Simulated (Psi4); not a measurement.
**C2H2F (SMILES C=[C]F) at U-wB97X-D/def2-SVP (sweep point 5)**

Aim: the vertical electron affinity of C2H2F at U-wB97X-D/def2-SVP (sweep point 5), from 2 runs. 

The results are computed with Psi4 1.11.

4 further runs of the same task are left out: 4 set aside as unsound or not needed.

### Step 1. The system as given

C2H2F has 5 atoms, charge 0, and is taken as a doublet. As SMILES, `C=[C]F`. The shape is that of a PBE0-D4/def2-TZVP optimisation.

Bond lengths: C1–C2 1.309 Å, C2–F3 1.302 Å, C1–H4 1.087 Å, C1–H5 1.080 Å. Angles: C1–C2–F3 130.3°, C2–C1–H4 120.7°, C2–C1–H5 119.9°, H4–C1–H5 119.4°.

### Step 2. The energy at U-wB97X-D/def2-SVP (sweep point 5)

File calc.dat:

```
memory 1.6 GB

molecule system {
  0 2
  C      0.92256429    -0.37870112     0.01587370
  C     -1.12004067     0.74398518     0.84489655
  F     -3.26091140     1.18958260    -0.28138022
  H      1.01043656    -1.11569430    -1.89993065
  H      2.54205958    -0.57863414     1.24249493
  units bohr
  symmetry c1
}

set {
  reference uks
  puream true
  scf_type pk
  dft_radial_points 75
  dft_spherical_points 302
  maxiter 150
}

result = energy('wb97x-d/def2-SVP')
print_variables()
```

Started as:

```console
$ psi4 calc.dat calc.out -n 1
```

calc.out, cut to the lines that bear on the results:

```text
[...]
  Running in c1 symmetry.
[...]
  Nuclear repulsion =   60.961139755024917
[...]
  Multiplicity = 2
[...]
  Nalpha       = 12
  Nbeta        = 11
[...]
    Number of basis functions: 52
[...]
   @UKS iter   1:  -176.84000089719419   -4.36876e-01   8.58630e-03 ADIIS/DIIS
[...]
   @UKS iter  11:  -176.94640465413929   -4.80483e-09   2.50812e-07 DIIS
[...]
   @S^2 Observed:                7.633812068E-01
[...]
    Orbital Energies [Eh]
    ---------------------
    Alpha Occupied:
       1A    -24.868276     2A    -10.407628     3A    -10.309513
       4A     -1.360386     5A     -0.875511     6A     -0.714257
       7A     -0.611818     8A     -0.593133     9A     -0.592020
      10A     -0.517342    11A     -0.363223    12A     -0.350312
    Alpha Virtual:
      13A      0.087118    14A      0.175060    15A      0.186188
      16A      0.270033    17A      0.397502    18A      0.475309
      19A      0.531644    20A      0.550989    21A      0.573350
      22A      0.608706    23A      0.650379    24A      0.728654
      25A      0.756266    26A      0.803428    27A      0.887080
[...]
  @UKS Final Energy:  -176.94640465413929
   => Energetics <=
    Nuclear Repulsion Energy =             60.9611397550249166
    One-Electron Energy =                -362.7658625852614023
    Two-Electron Energy =                 140.1456813246579429
    DFT Exchange-Correlation Energy =     -15.2868351525800286
    Empirical Dispersion Energy =          -0.0005279959807078
    VV10 Nonlocal Energy =                  0.0000000000000000
    Total Energy =                       -176.9464046541392861
[...]
 Multipole Moments:
 ------------------------------------------------------------------------------------
     Multipole            Electronic (a.u.)      Nuclear  (a.u.)        Total (a.u.)
 ------------------------------------------------------------------------------------
 L = 1.  Multiply by 2.5417464519 to convert [e a0] to [Debye]
 Dipole X            :         -3.7400400            4.0554146            0.3153745
 Dipole Y            :          1.5542275           -1.7111878           -0.1569603
 Dipole Z            :          0.1496484           -0.2330006           -0.0833522
 Magnitude           :                                                    0.3620017
[...]
```

Wall time 4.8 s (1 thread of Intel Xeon 6975P-C (Granite Rapids), shared host); peak memory 0.36 GiB.

### Step 3. The singlet anion, same level

File calc.in:

```
memory 1600 MB

molecule system {
  -1 1
  C      0.92256429    -0.37870112     0.01587370
  C     -1.12004067     0.74398518     0.84489655
  F     -3.26091140     1.18958260    -0.28138022
  H      1.01043656    -1.11569430    -1.89993065
  H      2.54205958    -0.57863414     1.24249493
  units bohr
  symmetry c1
}

set basis def2-SVP
set puream true
set scf_type pk
set dft_radial_points 75
set dft_spherical_points 302

energy("wb97x-d")
```

Started as:

```console
$ psi4 calc.in calc.out -n 1
```

calc.out, cut to the lines that bear on the results:

```text
[...]
  Running in c1 symmetry.
[...]
  Nuclear repulsion =   60.961139755024917
[...]
  Multiplicity = 1
[...]
  Nalpha       = 12
  Nbeta        = 12
[...]
    Number of basis functions: 52
[...]
   @RKS iter   1:  -176.74794413160402   -3.44819e-01   1.10613e-02 DIIS/ADIIS
[...]
   @RKS iter   9:  -176.94319413934912   -3.70840e-08   5.26717e-07 DIIS
[...]
    Orbital Energies [Eh]
    ---------------------
    Doubly Occupied:
       1A    -24.568100     2A    -10.040987     3A    -10.018215
       4A     -1.061115     5A     -0.568790     6A     -0.423271
       7A     -0.313980     8A     -0.303991     9A     -0.292354
      10A     -0.242284    11A     -0.070358    12A      0.029214
[...]
  @RKS Final Energy:  -176.94319413934912
   => Energetics <=
    Nuclear Repulsion Energy =             60.9611397550249166
    One-Electron Energy =                -369.5452473229097450
    Two-Electron Energy =                 147.1070683160573367
    DFT Exchange-Correlation Energy =     -15.4656268915409179
    Empirical Dispersion Energy =          -0.0005279959807078
    VV10 Nonlocal Energy =                  0.0000000000000000
    Total Energy =                       -176.9431941393491172
[...]
 Multipole Moments:
 ------------------------------------------------------------------------------------
     Multipole            Electronic (a.u.)      Nuclear  (a.u.)        Total (a.u.)
 ------------------------------------------------------------------------------------
 L = 1.  Multiply by 2.5417464519 to convert [e a0] to [Debye]
 Dipole X            :         -4.6641803            4.0554146           -0.6087658
 Dipole Y            :          1.6792070           -1.7111878           -0.0319807
 Dipole Z            :         -0.5204454           -0.2330006           -0.7534459
 Magnitude           :                                                    0.9691745
[...]
```

It took 3.6 s on 1 thread of Intel Xeon 6975P-C (Granite Rapids), shared host; peak memory 0.36 GiB.

### Step 4. Results

At U-wB97X-D/def2-SVP (sweep point 5):

```
                                                            quantity          value
                                         doublet C2H2F: total energy  -176.94640 Eh
                                        doublet C2H2F: dipole moment         0.92 D
                   doublet C2H2F: HOMO energy (highest over α and β)       -9.53 eV
                    doublet C2H2F: LUMO energy (lowest over α and β)       -0.57 eV
                                    doublet C2H2F: dispersion energy   -1.39 kJ/mol
                                                 doublet C2H2F: ⟨S²⟩          0.763
                                         singlet anion: total energy  -176.94319 Eh
                                          singlet anion: HOMO energy        0.79 eV
                                          singlet anion: LUMO energy       10.32 eV
singlet anion: HOMO–LUMO gap (to an unbound level, set by the basis)        9.52 eV
                                    singlet anion: dispersion energy   -1.39 kJ/mol
                   vertical electron affinity (to the singlet anion)      -0.087 eV
```

**Reading.** The anion lies 0.09 eV (8.4 kJ/mol) above the neutral: the electron isn't bound at this level, and such a value depends on the basis. Without diffuse functions anions come out too high. The HOMO (singlet anion) lies at positive energy, 0.79 eV; only total energies tell whether the electron is bound.
